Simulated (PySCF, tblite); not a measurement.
# C₄H₂N₂: changes of charge, electronic excitations, EPR parameters, part 2 of 3

tblite 0.8.0 and PySCF 2.14.0. Atoms count from 0. Earlier steps stand in the parts before.

### 13 Single point (C4H2N2+ (doublet), N#C[CH][CH+]C#N): wB97X-D3(BJ)/ma-def2-TZVP

Geometry: PBE0-D3(BJ)/ma-def2-SVP.

Job settings and geometry (Å):

```
{"job": {"kind": "sp", "xc": "wB97X", "basis": "ma-def2-TZVP", "d3": "d3bj", "grid": 2}, "charge": 1, "multiplicity": 2}
N     -2.963146     0.328020    -0.010648
C     -1.843898    -0.025369    -0.037308
C     -0.520938    -0.454852    -0.063746
C      0.533404     0.464233     0.031603
C      1.856285     0.034018     0.015319
N      2.975596    -0.319998     0.004759
H     -0.328563    -1.533587    -0.158262
H      0.341014     1.543107     0.124561
```

What it wrote:

```text
final grid: 77560 points
cycle   1  E = -262.8424091229  dE = -2.464e-02  |g| = 1.034e-01  |ddm| = 4.171e-01
cycle   2  E = -262.8455970868  dE = -3.188e-03  |g| = 8.091e-02  |ddm| = 1.944e-01
cycle   3  E = -262.8485908042  dE = -2.994e-03  |g| = 3.567e-02  |ddm| = 6.755e-02
cycle   4  E = -262.8492899899  dE = -6.992e-04  |g| = 1.172e-02  |ddm| = 3.139e-02
cycle   5  E = -262.8495989638  dE = -3.090e-04  |g| = 6.954e-03  |ddm| = 2.385e-02
cycle   6  E = -262.8497722085  dE = -1.732e-04  |g| = 2.868e-03  |ddm| = 2.099e-02
cycle   7  E = -262.8498104520  dE = -3.824e-05  |g| = 1.223e-03  |ddm| = 1.261e-02
cycle   8  E = -262.8498188634  dE = -8.411e-06  |g| = 4.024e-04  |ddm| = 5.508e-03
cycle   9  E = -262.8498194140  dE = -5.506e-07  |g| = 1.440e-04  |ddm| = 1.933e-03
cycle  10  E = -262.8498194710  dE = -5.703e-08  |g| = 8.671e-05  |ddm| = 5.023e-04
cycle  11  E = -262.8498194805  dE = -9.505e-09  |g| = 6.277e-05  |ddm| = 1.942e-04
converged SCF energy = -262.8498194805
```

Run time: 30 s. Hardware: 1 thread of Arm Neoverse N1, shared host; peak memory 0.79 GiB.

### 14 Single point (C4H2N2): wB97X-D3(BJ)/ma-def2-TZVP in acetonitrile

Geometry: PBE0-D3(BJ)/ma-def2-SVP.

Job settings and geometry (Å):

```
{"job": {"kind": "sp", "xc": "wB97X", "basis": "ma-def2-TZVP", "d3": "d3bj", "grid": 2, "solvent": "acetonitrile"}, "charge": 0, "multiplicity": 1}
N     -2.981148     0.313235     0.002122
C     -1.868362    -0.011599    -0.019695
C     -0.508727    -0.433712    -0.048768
C      0.513799     0.438569     0.037273
C      1.873202     0.015681     0.007931
N      2.985381    -0.311161    -0.014495
H     -0.327845    -1.508610    -0.145595
H      0.333170     1.513501     0.134096
```

What it wrote:

```text
final grid: 77560 points
cycle   1  E = -263.2692506817  dE = -1.554e-03  |g| = 7.837e-02  |ddm| = 3.113e-01
cycle   2  E = -263.2683402574  dE =  9.104e-04  |g| = 1.044e-01  |ddm| = 2.103e-01
cycle   3  E = -263.2705544630  dE = -2.214e-03  |g| = 6.261e-03  |ddm| = 5.993e-02
cycle   4  E = -263.2705741744  dE = -1.971e-05  |g| = 6.731e-04  |ddm| = 6.293e-02
cycle   5  E = -263.2705743777  dE = -2.033e-07  |g| = 2.475e-04  |ddm| = 5.380e-03
cycle   6  E = -263.2705743989  dE = -2.125e-08  |g| = 5.155e-05  |ddm| = 1.265e-03
cycle   7  E = -263.2705744002  dE = -1.267e-09  |g| = 1.258e-05  |ddm| = 2.829e-04
converged SCF energy = -263.2705744002
```

Wall time 14 s (1 thread of Arm Neoverse N1, shared host); peak memory 0.8 GiB.

### 15 Single point (C4H2N2+ (doublet), N#C[CH][CH+]C#N): wB97X-D3(BJ)/ma-def2-TZVP in acetonitrile

Geometry: PBE0-D3(BJ)/ma-def2-SVP.

Job settings and geometry (Å):

```
{"job": {"kind": "sp", "xc": "wB97X", "basis": "ma-def2-TZVP", "d3": "d3bj", "grid": 2, "solvent": "acetonitrile"}, "charge": 1, "multiplicity": 2}
N     -2.963146     0.328020    -0.010648
C     -1.843898    -0.025369    -0.037308
C     -0.520938    -0.454852    -0.063746
C      0.533404     0.464233     0.031603
C      1.856285     0.034018     0.015319
N      2.975596    -0.319998     0.004759
H     -0.328563    -1.533587    -0.158262
H      0.341014     1.543107     0.124561
```

What it wrote:

```text
final grid: 77560 points
cycle   1  E = -262.9561209985  dE = -2.763e-03  |g| = 8.146e-02  |ddm| = 3.985e-01
cycle   2  E = -262.9542147475  dE =  1.906e-03  |g| = 1.070e-01  |ddm| = 2.080e-01
cycle   3  E = -262.9591406582  dE = -4.926e-03  |g| = 8.282e-03  |ddm| = 6.088e-02
cycle   4  E = -262.9592712031  dE = -1.305e-04  |g| = 4.091e-03  |ddm| = 5.290e-02
cycle   5  E = -262.9593004339  dE = -2.923e-05  |g| = 1.971e-03  |ddm| = 1.130e-02
cycle   6  E = -262.9593246439  dE = -2.421e-05  |g| = 1.011e-03  |ddm| = 7.703e-03
cycle   7  E = -262.9593299778  dE = -5.334e-06  |g| = 4.188e-04  |ddm| = 4.509e-03
cycle   8  E = -262.9593307622  dE = -7.844e-07  |g| = 2.020e-04  |ddm| = 1.707e-03
cycle   9  E = -262.9593309387  dE = -1.765e-07  |g| = 9.744e-05  |ddm| = 9.508e-04
cycle  10  E = -262.9593309517  dE = -1.294e-08  |g| = 6.249e-05  |ddm| = 1.805e-04
cycle  11  E = -262.9593309591  dE = -7.477e-09  |g| = 2.596e-05  |ddm| = 1.686e-04
converged SCF energy = -262.9593309591
```

Wall time 31 s (1 thread of Arm Neoverse N1, shared host); peak memory 0.79 GiB.

### 16 Single point (C4H2N2− (doublet)): wB97X-D3(BJ)/ma-def2-TZVP

Geometry: PBE0-D3(BJ)/ma-def2-SVP, that of another charge or spin state.

Job settings and geometry (Å):

```
{"job": {"kind": "sp", "xc": "wB97X", "basis": "ma-def2-TZVP", "d3": "d3bj", "grid": 2}, "charge": -1, "multiplicity": 2}
N     -2.981148     0.313235     0.002122
C     -1.868362    -0.011599    -0.019695
C     -0.508727    -0.433712    -0.048768
C      0.513799     0.438569     0.037273
C      1.873202     0.015681     0.007931
N      2.985381    -0.311161    -0.014495
H     -0.327845    -1.508610    -0.145595
H      0.333170     1.513501     0.134096
```

What it wrote:

```text
final grid: 77560 points
cycle   1  E = -263.2883026570  dE = -1.672e-02  |g| = 1.687e-01  |ddm| = 5.345e-01
cycle   2  E = -263.2835323815  dE =  4.770e-03  |g| = 2.075e-01  |ddm| = 3.364e-01
cycle   3  E = -263.3025123986  dE = -1.898e-02  |g| = 3.568e-02  |ddm| = 1.498e-01
cycle   4  E = -263.3030398301  dE = -5.274e-04  |g| = 6.637e-03  |ddm| = 3.950e-02
cycle   5  E = -263.3031115913  dE = -7.176e-05  |g| = 3.786e-03  |ddm| = 3.022e-02
cycle   6  E = -263.3031371460  dE = -2.555e-05  |g| = 1.265e-03  |ddm| = 2.175e-02
cycle   7  E = -263.3031421603  dE = -5.014e-06  |g| = 5.471e-04  |ddm| = 9.450e-03
cycle   8  E = -263.3031433593  dE = -1.199e-06  |g| = 2.224e-04  |ddm| = 2.984e-03
cycle   9  E = -263.3031435549  dE = -1.956e-07  |g| = 7.922e-05  |ddm| = 1.459e-03
cycle  10  E = -263.3031435752  dE = -2.031e-08  |g| = 2.922e-05  |ddm| = 5.603e-04
cycle  11  E = -263.3031435765  dE = -1.333e-09  |g| = 2.350e-05  |ddm| = 1.437e-04
converged SCF energy = -263.3031435765
```

It took 30 s on 1 thread of Arm Neoverse N1, shared host; peak memory 0.8 GiB.

### 17 Relaxing the molecule with GFN2-xTB

This step treats C₄H₂N₂− (doublet), labelled `N#C/C=C/[C]=[N-]` (the label fixes atoms and charge, not where charge and spin sit).

Job settings and geometry (Å):

```
{"job": {"kind": "relax", "xc": "GFN2-xTB", "basis": "xTB"}, "charge": -1, "multiplicity": 2}
N     -2.964900     0.307100    -0.003200
C     -1.879100    -0.002900    -0.042700
C     -0.491300    -0.441300    -0.045600
C      0.511300     0.453200     0.016700
C      1.870000     0.011800     0.019300
N      2.974400    -0.312900    -0.023300
H     -0.327400    -1.502800    -0.156600
H      0.344600     1.522500     0.139100
```

What it wrote:

```text
step      E/eV     max force
  0    -421.97626    7.769
  1    -421.14416   13.263
  2    -422.36957    2.152
  3    -422.34023    3.714
  4    -422.40763    0.736
  5    -422.41172    0.305
  6    -422.41399    0.116
  7    -422.41536    0.087
  8    -422.41568    0.068
  9    -422.41609    0.056
 10    -422.41628    0.035
 11    -422.41632    0.020
 12    -422.41636    0.023
 13    -422.41643    0.038
 14    -422.41653    0.044
 15    -422.41662    0.030
 16    -422.41665    0.015
 17    -422.41666    0.011
 18    -422.41667    0.010
```

Along the way: (the energy doesn't fall at every step)

```csv
step,energy from step 0 (eV),largest force (eV/Å)
0,0.0000,7.7685
1,0.8321,13.2631
2,-0.3933,2.1516
3,-0.3640,3.7136
4,-0.4314,0.7360
5,-0.4355,0.3051
6,-0.4377,0.1162
7,-0.4391,0.0872
8,-0.4394,0.0679
9,-0.4398,0.0562
10,-0.4400,0.0347
11,-0.4401,0.0199
12,-0.4401,0.0230
13,-0.4402,0.0378
14,-0.4403,0.0435
15,-0.4404,0.0301
16,-0.4404,0.0149
17,-0.4404,0.0108
18,-0.4404,0.0095
```

Close pairs (by a distance rule), those that changed most:

```csv
bond,before (Å),after (Å),change (Å)
C1–C2,1.455,1.364,-0.092
C3–C4,1.429,1.364,-0.065
C2–C3,1.345,1.409,+0.064
N0–C1,1.130,1.171,+0.041
C4–N5,1.152,1.171,+0.019
C2–H6,1.080,1.085,+0.006
C3–H7,1.089,1.085,-0.004
```

The final coordinates are the input of the step that follows.

### 18 Harmonic vibrations with GFN2-xTB

Job settings and geometry (Å):

```
{"job": {"kind": "ir", "xc": "GFN2-xTB", "basis": "xTB"}, "charge": -1, "multiplicity": 2}
N     -2.968150     0.303127    -0.009990
C     -1.844773    -0.027116    -0.030214
C     -0.543157    -0.433615    -0.056930
C      0.553610     0.446399     0.034805
C      1.853885     0.035653     0.006472
N      2.974691    -0.302691    -0.016125
H     -0.355538    -1.497937    -0.156804
H      0.367016     1.510909     0.132525
```

What it wrote:

```text
mode    cm-1     km/mol
  1     106.7     16.19
  2     127.2     21.09
  3     240.2      0.00
  4     396.4      0.00
  5     436.7     41.19
  6     526.7     16.88
  7     536.6      0.00
  8     555.3      0.00
  9     707.3     15.75
 10    1038.3      0.00
 11    1117.5      0.72
 12    1215.6      0.00
 13    1235.1      0.95
 14    1497.6      0.00
 15    2233.6   1364.28
 16    2271.4      0.12
 17    2998.1      5.10
 18    3003.5    189.48
ZPE 121.084  H(298)-E 139.624  G(298)-E 44.297 kJ/mol  S 319.73 J/(mol K)
```

The strongest bands and the atoms that carry them (share of the mass-weighted mode):

```csv
cm⁻¹,km/mol,atoms
107,16.2,"N0 25 %, N5 25 %, C2 23 %, C3 22 %"
127,21.1,"N5 28 %, N0 28 %, C3 19 %, C2 19 %"
437,41.2,"C1 35 %, C4 34 %"
527,16.9,"C1 33 %, C4 31 %"
707,15.8,"H6 46 %, H7 46 %"
2234,1364.3,"C1 32 %, C4 31 %, N0 17 %, N5 16 %"
2998,5.1,"H6 62 %, H7 32 %"
3004,189.5,"H7 61 %, H6 31 %"
```

### 19 Relaxing the molecule at PBE0-D3(BJ)/ma-def2-SVP

This step treats C4H2N2− (doublet), labelled `N#C/C=C/[C]=[N-]` (the label fixes atoms and charge, not where charge and spin sit).

Settings changed since step 18:

```diff
@@ -1,2 +1,2 @@
-{"job": {"kind": "ir", "xc": "GFN2-xTB", "basis": "xTB"}, "charge": -1, "multiplicity": 2}
+{"job": {"xc": "PBE0", "basis": "ma-def2-SVP", "d3": "d3bj", "grid": 1, "kind": "geom"}, "charge": -1, "multiplicity": 2}
 N     -2.968150     0.303127    -0.009990
```

What it wrote:

```text
step   0  E = -262.62608931  max force = 0.018522
step   1  E = -262.62811208  max force = 0.002491
step   2  E = -262.62812129  max force = 0.000387
optimisation converged
```

Run time: 28 s. Hardware: 1 thread of Arm Neoverse N1, shared host; peak memory 0.5 GiB.

Relaxation path:

```csv
step,energy from step 0 (eV),largest force component (eV/Å)
0,0.0000,0.9524
1,-0.0550,0.1281
2,-0.0553,0.0199
```

Distances of close pairs at the start and the end, largest changes first:

```csv
bond,before (Å),after (Å),change (Å)
C1–C2,1.364,1.393,+0.029
C3–C4,1.364,1.393,+0.029
C2–C3,1.409,1.420,+0.011
C3–H7,1.085,1.094,+0.008
C2–H6,1.085,1.094,+0.008
C4–N5,1.171,1.179,+0.008
N0–C1,1.171,1.179,+0.008
```

The end geometry stands in the next job.

```csv
at the end point,value
point group (found at 0.08 Å tolerance),C2h
"rotational constants (GHz, main isotopes)","44.896, 1.455, 1.410"
⟨S²⟩,0.759
```

### 20 Harmonic vibrations (C₄H₂N₂− (doublet), N#C/C=C/[C]=[N-]): PBE0-D3(BJ)/ma-def2-SVP

Job settings and geometry (Å):

```
{"job": {"xc": "PBE0", "basis": "ma-def2-SVP", "d3": "d3bj", "grid": 2, "kind": "hessian"}, "charge": -1, "multiplicity": 2}
N     -3.004941     0.317707    -0.013624
C     -1.877290    -0.024994    -0.033354
C     -0.547828    -0.438606    -0.057790
C      0.557741     0.448023     0.033822
C      1.886954     0.033617     0.008852
N      3.014171    -0.310462    -0.011453
H     -0.368706    -1.512999    -0.154553
H      0.378992     1.522492     0.130315
```

What it wrote:

```text
coarse grid: 7712 points
cycle   1  E = -262.5234809409  dE =  6.792e-01  |g| = 3.589e-01  |ddm| = 3.119e+00
cycle   2  E = -262.3279219357  dE =  1.956e-01  |g| = 7.557e-01  |ddm| = 1.235e+00
cycle   3  E = -262.5877027908  dE = -2.598e-01  |g| = 1.134e-01  |ddm| = 7.531e-01
cycle   4  E = -262.5947263610  dE = -7.024e-03  |g| = 2.701e-02  |ddm| = 2.080e-01
cycle   5  E = -262.5951030078  dE = -3.766e-04  |g| = 1.136e-02  |ddm| = 5.879e-02
cycle   6  E = -262.5951870673  dE = -8.406e-05  |g| = 2.612e-03  |ddm| = 1.799e-02
cycle   7  E = -262.5952046609  dE = -1.759e-05  |g| = 9.393e-04  |ddm| = 1.043e-02
cycle   8  E = -262.5952079950  dE = -3.334e-06  |g| = 3.531e-04  |ddm| = 5.347e-03
final grid: 77560 points
cycle   9  E = -262.6281257052  dE = -1.221e-05  |g| = 2.998e-03  |ddm| = 3.812e-02
cycle  10  E = -262.6281264263  dE = -7.211e-07  |g| = 2.991e-03  |ddm| = 1.244e-02
cycle  11  E = -262.6281308562  dE = -4.430e-06  |g| = 7.271e-04  |ddm| = 4.502e-03
cycle  12  E = -262.6281310879  dE = -2.317e-07  |g| = 2.408e-04  |ddm| = 9.363e-04
cycle  13  E = -262.6281311301  dE = -4.218e-08  |g| = 1.181e-04  |ddm| = 5.467e-04
cycle  14  E = -262.6281311610  dE = -3.093e-08  |g| = 4.542e-05  |ddm| = 7.775e-04
cycle  15  E = -262.6281311670  dE = -6.033e-09  |g| = 3.668e-05  |ddm| = 3.356e-04
cycle  16  E = -262.6281311678  dE = -7.681e-10  |g| = 1.548e-05  |ddm| = 8.136e-05
cycle  17  E = -262.6281311679  dE = -1.653e-10  |g| = 1.626e-06  |ddm| = 9.312e-05
cycle  18  E = -262.6281311680  dE = -5.457e-12  |g| = 5.014e-07  |ddm| = 4.360e-05
converged SCF energy = -262.6281311680

mode    cm-1
  1     104.7
  2     137.0
  3     261.0
  4     446.8
  5     508.5
  6     563.0
  7     570.0
  8     577.6
  9     626.3
 10    1041.8
 11    1095.6
 12    1218.6
 13    1251.9
 14    1554.3
 15    2212.6
 16    2241.5
 17    3195.8
 18    3203.1
ZPE 124.472  H(298)-E 142.567  G(298)-E 48.003 kJ/mol  S 317.17 J/(mol K)
```

Wall time 7.6 min (1 thread of Arm Neoverse N1, shared host); peak memory 1.9 GiB.

Zero-point energy 124.47 kJ/mol (xTB gave 121.08).

### 21 Single point (C4H2N2): wB97X-D3(BJ)/ma-def2-TZVP

Geometry: PBE0-D3(BJ)/ma-def2-SVP, that of another charge or spin state.

Settings changed since step 20:

```diff
@@ -1,2 +1,2 @@
-{"job": {"xc": "PBE0", "basis": "ma-def2-SVP", "d3": "d3bj", "grid": 2, "kind": "hessian"}, "charge": -1, "multiplicity": 2}
+{"job": {"kind": "sp", "xc": "wB97X", "basis": "ma-def2-TZVP", "d3": "d3bj", "grid": 2}, "charge": 0, "multiplicity": 1}
 N     -3.004941     0.317707    -0.013624
```

What it wrote:

```text
coarse grid: 7712 points
cycle   1  E = -263.1233360648  dE =  9.129e-01  |g| = 7.026e-01  |ddm| = 2.690e+00
cycle   2  E = -262.9456808797  dE =  1.777e-01  |g| = 1.212e+00  |ddm| = 1.476e+00
cycle   3  E = -263.2608107117  dE = -3.151e-01  |g| = 5.792e-02  |ddm| = 7.748e-01
cycle   4  E = -263.2618947871  dE = -1.084e-03  |g| = 1.670e-02  |ddm| = 1.835e-01
cycle   5  E = -263.2619927613  dE = -9.797e-05  |g| = 5.325e-03  |ddm| = 4.254e-02
cycle   6  E = -263.2620044775  dE = -1.172e-05  |g| = 1.573e-03  |ddm| = 1.332e-02
cycle   7  E = -263.2620057832  dE = -1.306e-06  |g| = 3.675e-04  |ddm| = 5.140e-03
final grid: 77560 points
cycle   8  E = -263.2435666977  dE = -3.006e-05  |g| = 1.662e-03  |ddm| = 1.010e-01
cycle   9  E = -263.2435672070  dE = -5.094e-07  |g| = 8.703e-04  |ddm| = 7.784e-03
cycle  10  E = -263.2435673363  dE = -1.293e-07  |g| = 5.288e-04  |ddm| = 1.188e-03
cycle  11  E = -263.2435673904  dE = -5.404e-08  |g| = 2.342e-04  |ddm| = 5.658e-04
cycle  12  E = -263.2435674015  dE = -1.116e-08  |g| = 1.937e-05  |ddm| = 2.413e-04
cycle  13  E = -263.2435674018  dE = -2.323e-10  |g| = 7.629e-06  |ddm| = 8.458e-05
converged SCF energy = -263.2435674018
```

It took 15 s on 1 thread of Arm Neoverse N1, shared host; peak memory 0.68 GiB.

### 22 Single point (C₄H₂N₂− (doublet), N#C/C=C/[C]=[N-]): wB97X-D3(BJ)/ma-def2-TZVP

Geometry: PBE0-D3(BJ)/ma-def2-SVP.

Settings changed since step 21:

```diff
@@ -1,2 +1,2 @@
-{"job": {"kind": "sp", "xc": "wB97X", "basis": "ma-def2-TZVP", "d3": "d3bj", "grid": 2}, "charge": 0, "multiplicity": 1}
+{"job": {"kind": "sp", "xc": "wB97X", "basis": "ma-def2-TZVP", "d3": "d3bj", "grid": 2}, "charge": -1, "multiplicity": 2}
 N     -3.004941     0.317707    -0.013624
```

What it wrote:

```text
final grid: 77560 points
cycle   1  E = -263.2938433250  dE = -1.783e-02  |g| = 1.640e-01  |ddm| = 5.142e-01
cycle   2  E = -263.2893314300  dE =  4.512e-03  |g| = 2.017e-01  |ddm| = 3.096e-01
cycle   3  E = -263.3073541561  dE = -1.802e-02  |g| = 3.786e-02  |ddm| = 1.465e-01
cycle   4  E = -263.3079509447  dE = -5.968e-04  |g| = 7.023e-03  |ddm| = 4.023e-02
cycle   5  E = -263.3080317508  dE = -8.081e-05  |g| = 4.010e-03  |ddm| = 2.559e-02
cycle   6  E = -263.3080617572  dE = -3.001e-05  |g| = 1.443e-03  |ddm| = 1.744e-02
cycle   7  E = -263.3080688218  dE = -7.065e-06  |g| = 6.244e-04  |ddm| = 8.019e-03
cycle   8  E = -263.3080705161  dE = -1.694e-06  |g| = 2.497e-04  |ddm| = 2.967e-03
cycle   9  E = -263.3080707717  dE = -2.556e-07  |g| = 9.000e-05  |ddm| = 1.550e-03
cycle  10  E = -263.3080707985  dE = -2.678e-08  |g| = 3.603e-05  |ddm| = 4.942e-04
cycle  11  E = -263.3080708010  dE = -2.524e-09  |g| = 3.040e-05  |ddm| = 1.718e-04
converged SCF energy = -263.3080708010
```

Wall time 28 s (1 thread of Arm Neoverse N1, shared host); peak memory 0.79 GiB.

### 23 Single point (C4H2N2− (doublet), N#C/C=C/[C]=[N-]): wB97X-D3(BJ)/ma-def2-TZVP in acetonitrile

Geometry: PBE0-D3(BJ)/ma-def2-SVP.

Settings changed since step 22:

```diff
@@ -1,2 +1,2 @@
-{"job": {"kind": "sp", "xc": "wB97X", "basis": "ma-def2-TZVP", "d3": "d3bj", "grid": 2}, "charge": -1, "multiplicity": 2}
+{"job": {"kind": "sp", "xc": "wB97X", "basis": "ma-def2-TZVP", "d3": "d3bj", "grid": 2, "solvent": "acetonitrile"}, "charge": -1, "multiplicity": 2}
 N     -3.004941     0.317707    -0.013624
```

What it wrote:

```text
final grid: 77560 points
cycle   1  E = -263.3899578888  dE = -1.104e-03  |g| = 2.800e-02  |ddm| = 1.949e-01
cycle   2  E = -263.3898678430  dE =  9.005e-05  |g| = 3.440e-02  |ddm| = 9.183e-02
cycle   3  E = -263.3903553292  dE = -4.875e-04  |g| = 3.715e-03  |ddm| = 2.415e-02
cycle   4  E = -263.3903736044  dE = -1.828e-05  |g| = 1.152e-03  |ddm| = 2.997e-02
cycle   5  E = -263.3903757091  dE = -2.105e-06  |g| = 4.506e-04  |ddm| = 8.544e-03
cycle   6  E = -263.3903761200  dE = -4.109e-07  |g| = 1.860e-04  |ddm| = 3.076e-03
cycle   7  E = -263.3903762141  dE = -9.409e-08  |g| = 6.744e-05  |ddm| = 1.449e-03
cycle   8  E = -263.3903762246  dE = -1.055e-08  |g| = 2.130e-05  |ddm| = 4.523e-04
cycle   9  E = -263.3903762260  dE = -1.347e-09  |g| = 8.685e-06  |ddm| = 1.614e-04
converged SCF energy = -263.3903762260
```

It took 25 s on 1 thread of Arm Neoverse N1, shared host; peak memory 0.79 GiB.

(Part 2 of 3 ends here.)
